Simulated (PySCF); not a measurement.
# One shape, several levels: O3 (ozone)

Aim: a comparison of 3 runs (MP2/STO-6G, CISD/STO-6G, FCI/STO-6G) of O3 (ozone). 

The results are computed with PySCF 2.14.0.

17 further runs of the same task are left out: 8 that didn't finish, 9 set aside as unsound or not needed.

## 1. The structure to begin with

O3: 3 atoms, total charge 0, spin state singlet. As SMILES, `O=[O+][O-]`. The O2–O3 distance was set to 2.724 Å, away from the relaxed value. At this shape a bond of the SMILES string is far longer than usual.

Bond lengths: O1–O2 1.238 Å.

## 2. A single-point energy at MP2/STO-6G (run 1)

File input.py:

```python
from pyscf import gto, scf, mp

system = gto.M(
    atom='''
O      1.317788    -1.941243     0.518342
O      0.240188    -1.722943    -0.050558
O     -0.619800     0.853500    -0.250100
''',
    basis='sto-6g',
    verbose=3,
    max_memory=1860,
)

mf = scf.RHF(system)
mf.conv_tol = 1e-10
mf.kernel()
if not mf.converged:
    mf = mf.newton().run(mf.mo_coeff, mf.mo_occ)

pt = mp.MP2(mf, frozen=3).run()
energy = pt.e_tot
print('E = %.10f Eh' % energy)
```

Started as:

```console
$ OMP_NUM_THREADS=1 python input.py
```

The log of the run:

```text
converged SCF energy = -223.343344879583
E(RMP2) = -223.494074433131  E_corr = -0.150729553547561
E(SCS-RMP2) = -223.500296957188  E_corr = -0.156952077605255
E = -223.4940744331 Eh
```

Run time: 0.91 s. Hardware: 1 thread of Arm Neoverse V1, shared host; peak memory 0.12 GiB.

## 3. A single-point energy at CISD/STO-6G (run 2)

File start.xyz:

```xyz
3
O3
O      1.317788    -1.941243     0.518342
O      0.240188    -1.722943    -0.050558
O     -0.619800     0.853500    -0.250100
```

File calc.py:

```python
from pyscf import gto, ci

mol = gto.M(
    atom='start.xyz',
    basis='sto-6g',
    verbose=4,
    max_memory=1860,
)

mf = mol.RHF()
mf.conv_tol = 1e-10
mf.kernel()
if not mf.converged:
    mf = mf.newton().run(mf.mo_coeff, mf.mo_occ)

cisd = ci.CISD(mf, frozen=3)
cisd.kernel()
e_tot = cisd.e_tot
print('E = %.10f Eh' % e_tot)
```

Started as:

```console
$ OMP_NUM_THREADS=1 python calc.py
```

The log of the run:

```text
PySCF version 2.14.0

[INPUT] num. atoms = 3
[INPUT] num. electrons = 24
[INPUT] charge = 0
[INPUT] spin (= nelec alpha-beta = 2S) = 0
[INPUT] symmetry False subgroup None
[INPUT] Mole.unit = angstrom
[INPUT] Symbol           X                Y                Z      unit          X                Y                Z       unit  Magmom
[INPUT]  1 O      1.317788000000  -1.941243000000   0.518342000000 AA    2.490258410238  -3.668417611229   0.979524418859 Bohr   0.0
[INPUT]  2 O      0.240188000000  -1.722943000000  -0.050558000000 AA    0.453889538407  -3.255890398237  -0.095540773406 Bohr   0.0
[INPUT]  3 O     -0.619800000000   0.853500000000  -0.250100000000 AA   -1.171252252005   1.612881247316  -0.472620503754 Bohr   0.0

[... 67 lines left out ...]
converged SCF energy = -223.343344879583
[... 1 line left out ...]
******** <class 'pyscf.ci.cisd.RCISD'> ********
CISD nocc = 9, nmo = 12
frozen orbitals 3
max_cycle = 50
direct = 0
conv_tol = 1e-09
max_cycle = 50
max_space = 12
lindep = 0
nroots = 1
Init t2, MP2 energy = -0.150729552629783
RCISD converged
E(RCISD) = -223.5165770666586  E_corr = -0.1732321870755222
E = -223.5165770667 Eh
```

It took 0.97 s on 1 thread of Arm Neoverse V1, shared host; peak memory 0.12 GiB.

## 4. The energy at FCI/STO-6G (run 3)

File input.py:

```python
from pyscf import gto, scf, mcscf
from pyscf import fci

mol = gto.M(
    atom='O 1.317788 -1.941243 0.518342; O 0.240188 -1.722943 -0.050558; O -0.619800 0.853500 -0.250100',
    max_memory=1860,
    basis='sto-6g',
    verbose=3,
)

calc0 = scf.RHF(mol)
calc0.conv_tol = 1e-10
calc0.kernel()
if not calc0.converged:
    calc0 = calc0.newton().run(calc0.mo_coeff, calc0.mo_occ)

cas = mcscf.CASCI(calc0, calc0.mo_coeff.shape[-1] - 3, (mol.nelec[0] - 3, mol.nelec[1] - 3))  # full CI above the frozen core
cas.fcisolver = fci.direct_spin0.FCI(mol)  # even spin states alone
cas.kernel()
print('<S^2> = %.4f' % cas.fcisolver.spin_square(cas.ci, cas.ncas, cas.nelecas)[0])
e_tot = cas.e_tot
print('Final energy', e_tot)
```

Started as:

```console
$ OMP_NUM_THREADS=1 python input.py
```

The log of the run:

```text
converged SCF energy = -223.343344879583
CASCI E = -223.687782671903  E(CI) = -74.3132912903491  S^2 = 0.0000462
<S^2> = 0.0000
Final energy -223.6877826719026
```

Wall time 4.8 s (1 thread of Arm Neoverse V1, shared host); peak memory 0.13 GiB.

## 5. Overview of the runs

| run | level | energy (Eh) | dipole moment (D) of the reference | HOMO energy (eV) | LUMO energy (eV) | wall time |
| --- | --- | --- | --- | --- | --- | --- |
| 1 | MP2/STO-6G | -223.494074 | 0.04 | -9.38 | 4.66 | 0.91 s |
| 2 | CISD/STO-6G | -223.516577 | 0.04 | -9.38 | 4.66 | 0.97 s |
| 3 | FCI/STO-6G | -223.687783 | 0.04 | -9.38 | 4.66 | 4.8 s |

## 6. Results

| quantity | value |
| --- | --- |
| run 3: total energy | -223.68778 Eh |
| run 3: dipole moment (Hartree–Fock density) | 0.04 D |
| run 3: HOMO energy (Hartree–Fock orbitals) | -9.38 eV |
| run 3: LUMO energy (Hartree–Fock orbitals) | 4.66 eV |
| run 3: HOMO–LUMO gap (Hartree–Fock orbitals) | 14.05 eV |
| run 3: correlation energy (3 core orbitals frozen) | -344.4 mEh |

In words: Against full CI in this basis: MP2 +193.7 mEh; CISD +171.2 mEh. In runs 1, 2, 3 the basis is minimal, so the values are rough. In runs 1, 2 a closed-shell determinant meets a far-stretched bond, which it describes badly. All runs together took 6.7 s, the longest 4.8 s.
